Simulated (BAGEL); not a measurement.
**C3H4F2 (SMILES C/C(F)=C\F): HF/STO-3G (density fitting with qzvpp-jkfit)**

What is the vertical ionisation energy of C3H4F2 at HF/STO-3G (density fitting with qzvpp-jkfit)? 

The results are computed with BAGEL 1.2.2.

3 further runs of the same task are left out: 3 set aside as unsound or not needed. Runs told in other sessions of the task aren't counted.

### 1 The molecule

The species is C3H4F2 (9 atoms), meant as a singlet with charge 0. As SMILES, `C/C(F)=C\F`. The shape is that of a PBE0-D4/def2-TZVP optimisation.

Bond lengths: C1–C2 1.476 Å, C2–F3 1.346 Å, C2–C4 1.323 Å, C4–F5 1.339 Å, C1–H6 1.089 Å, C1–H7 1.093 Å, C1–H8 1.093 Å, C4–H9 1.082 Å. Some angles: C1–C2–F3 114.4°, C1–C2–C4 128.4°, F3–C2–C4 117.1°, C2–C4–F5 120.9°, C2–C1–H6 110.3°, C2–C1–H7 110.4°, C2–C1–H8 110.3°, C2–C4–H9 124.5°, F5–C4–H9 114.6°, H6–C1–H7 109.0°.

### 2 The energy at HF/STO-3G (density fitting with qzvpp-jkfit)

hf.json

```json
{ "bagel": [

{
  "title": "molecule",
  "basis": "sto-3g",
  "df_basis": "qzvpp-jkfit",
  "angstrom": "true",
  "geometry": [
    { "atom": "C", "xyz": [      -0.083600,      -0.905600,      -0.707100 ] },
    { "atom": "C", "xyz": [       0.463600,       0.193800,       0.110900 ] },
    { "atom": "F", "xyz": [       1.803900,       0.306600,       0.067200 ] },
    { "atom": "C", "xyz": [      -0.190800,       1.061800,       0.864700 ] },
    { "atom": "F", "xyz": [      -1.525900,       1.018200,       0.962800 ] },
    { "atom": "H", "xyz": [      -1.168900,      -0.934100,      -0.623300 ] },
    { "atom": "H", "xyz": [       0.324300,      -1.864700,      -0.376800 ] },
    { "atom": "H", "xyz": [       0.189000,      -0.770100,      -1.757300 ] },
    { "atom": "H", "xyz": [       0.276900,       1.847900,       1.441900 ] }
  ]
},

{ "title": "hf" },

{ "title": "print", "file": "orbitals.molden", "orbitals": "true" }

]}
```

On the command line:

```sh
$ BAGEL_NUM_THREADS=1 BAGEL hf.json > hf.out
```

Output:

```text
* using 1 threads per process

  ===============================================================
  ===============================================================

  *** Geometry ***

  { "atom" : "C", "xyz" : [     -0.157981,     -1.711336,     -1.336225 ] },
  { "atom" : "C", "xyz" : [      0.876077,      0.366229,      0.209571 ] },
  { "atom" : "F", "xyz" : [      3.408877,      0.579390,      0.126990 ] },
  { "atom" : "C", "xyz" : [     -0.360560,      2.006511,      1.634046 ] },
  { "atom" : "F", "xyz" : [     -2.883533,      1.924119,      1.819428 ] },
  { "atom" : "H", "xyz" : [     -2.208901,     -1.765193,     -1.177866 ] },
  { "atom" : "H", "xyz" : [      0.612838,     -3.523772,     -0.712049 ] },
  { "atom" : "H", "xyz" : [      0.357158,     -1.455278,     -3.320816 ] },
  { "atom" : "H", "xyz" : [      0.523265,      3.492025,      2.724796 ] },

  Number of auxiliary basis functions:      451

  Since a DF basis is specified, we compute 2- and 3-index integrals:
    o Being stored without compression. Storage requirement is 0.003 GB

  Number of basis functions:       29
  Number of electrons      :       40

    * METHOD: MOLECULE                             0.12

  *** RHF ***

  === Nuclear Repulsion ===
   172.9751788431

      * DIIS with orbital gradients will be used.

  === RHF iteration (sto-3g) ===
      0       -310.48057378          0.01748324           0.01
      1       -310.56536005          0.00450114           0.01
      2       -310.57143227          0.00124512           0.01
      3       -310.57214983          0.00029116           0.01
      4       -310.57218070          0.00011000           0.01
      5       -310.57218568          0.00000941           0.01
      6       -310.57218572          0.00000210           0.01
      7       -310.57218572          0.00000077           0.01
      8       -310.57218572          0.00000023           0.01
      9       -310.57218572          0.00000005           0.01
     10       -310.57218572          0.00000001           0.01
     11       -310.57218572          0.00000000           0.01
    * SCF iteration converged.

    * Permanent dipole moment:
           (    0.016232,     0.140752,     0.110107) a.u.

    * METHOD: HF                                   0.20

    * METHOD: PRINT                                0.00

  ===============================================================
```

Run time: 0.48 s. Hardware: 1 thread of Arm Neoverse V2, shared host; peak memory 0.084 GiB.

### 3 The doublet cation

hf.json

```json
{ "bagel": [

{
  "title": "molecule",
  "basis": "sto-3g",
  "df_basis": "qzvpp-jkfit",
  "angstrom": "true",
  "geometry": [
    { "atom": "C", "xyz": [   -0.083600,   -0.905600,   -0.707100 ] },
    { "atom": "C", "xyz": [    0.463600,    0.193800,    0.110900 ] },
    { "atom": "F", "xyz": [    1.803900,    0.306600,    0.067200 ] },
    { "atom": "C", "xyz": [   -0.190800,    1.061800,    0.864700 ] },
    { "atom": "F", "xyz": [   -1.525900,    1.018200,    0.962800 ] },
    { "atom": "H", "xyz": [   -1.168900,   -0.934100,   -0.623300 ] },
    { "atom": "H", "xyz": [    0.324300,   -1.864700,   -0.376800 ] },
    { "atom": "H", "xyz": [    0.189000,   -0.770100,   -1.757300 ] },
    { "atom": "H", "xyz": [    0.276900,    1.847900,    1.441900 ] }
  ]
},
{ "title": "uhf", "charge": 1, "nopen": 1 },
{ "title": "print", "file": "orbitals.molden", "orbitals": "true" }

]}
```

On the command line:

```sh
$ BAGEL_NUM_THREADS=1 BAGEL hf.json > hf.out
```

Output:

```text
* using 1 threads per process

  ===============================================================
  ===============================================================

  *** Geometry ***

  { "atom" : "C", "xyz" : [     -0.157981,     -1.711336,     -1.336225 ] },
  { "atom" : "C", "xyz" : [      0.876077,      0.366229,      0.209571 ] },
  { "atom" : "F", "xyz" : [      3.408877,      0.579390,      0.126990 ] },
  { "atom" : "C", "xyz" : [     -0.360560,      2.006511,      1.634046 ] },
  { "atom" : "F", "xyz" : [     -2.883533,      1.924119,      1.819428 ] },
  { "atom" : "H", "xyz" : [     -2.208901,     -1.765193,     -1.177866 ] },
  { "atom" : "H", "xyz" : [      0.612838,     -3.523772,     -0.712049 ] },
  { "atom" : "H", "xyz" : [      0.357158,     -1.455278,     -3.320816 ] },
  { "atom" : "H", "xyz" : [      0.523265,      3.492025,      2.724796 ] },

  Number of auxiliary basis functions:      451

  Since a DF basis is specified, we compute 2- and 3-index integrals:
    o Being stored without compression. Storage requirement is 0.003 GB

  Number of basis functions:       29
  Number of electrons      :       40

    * METHOD: MOLECULE                             0.12

  *** Open-shell HF ***

  === Nuclear Repulsion ===
   172.9751788431

      * DIIS with orbital gradients will be used.

  === UHF iteration (sto-3g) ===
      0       -310.13883056          0.05158792           0.02
      1       -310.28984162          0.02375522           0.02
      2       -310.31738712          0.01010770           0.02
      3       -310.32285017          0.00130488           0.02
      4       -310.32318120          0.00037563           0.02
      5       -310.32322891          0.00017980           0.02
      6       -310.32324701          0.00009584           0.02
      7       -310.32325421          0.00005108           0.02
      8       -310.32325655          0.00002148           0.02
      9       -310.32325678          0.00001380           0.02
     10       -310.32325686          0.00000695           0.02
     11       -310.32325689          0.00000199           0.02
     12       -310.32325690          0.00000133           0.02
     13       -310.32325690          0.00000079           0.02
     14       -310.32325690          0.00000046           0.02
     15       -310.32325690          0.00000015           0.03
     16       -310.32325690          0.00000008           0.03
     17       -310.32325690          0.00000004           0.02
     18       -310.32325690          0.00000002           0.02
     19       -310.32325690          0.00000001           0.02
     20       -310.32325690          0.00000000           0.02
    * SCF iteration converged.

    * S^2 (UHF) is 0.7546

    * Permanent dipole moment:
           (   -0.063188,    -0.123103,    -0.091449) a.u.

    * METHOD: UHF                                  0.56

    * METHOD: PRINT                                0.00

  ===============================================================
```

Wall time 0.82 s (1 thread of Arm Neoverse V2, shared host); peak memory 0.084 GiB.

### 4 Outcome

At HF/STO-3G (density fitting with qzvpp-jkfit):

```
                                          quantity          value
                      singlet C3H4F2: total energy  -310.57219 Eh
                     singlet C3H4F2: dipole moment         0.46 D
                       singlet C3H4F2: HOMO energy       -7.46 eV
                       singlet C3H4F2: LUMO energy        8.53 eV
                     singlet C3H4F2: HOMO–LUMO gap       15.99 eV
                      doublet cation: total energy  -310.32326 Eh
                              doublet cation: ⟨S²⟩          0.755
vertical ionisation energy (to the doublet cation)       6.774 eV
```

The vertical ionisation energy comes to 6.77 eV (156 kcal/mol). The negative HOMO energy of the first species, 7.46 eV, lies 0.68 eV above that difference. In a minimal basis such a difference can be off by several eV, whatever the method.
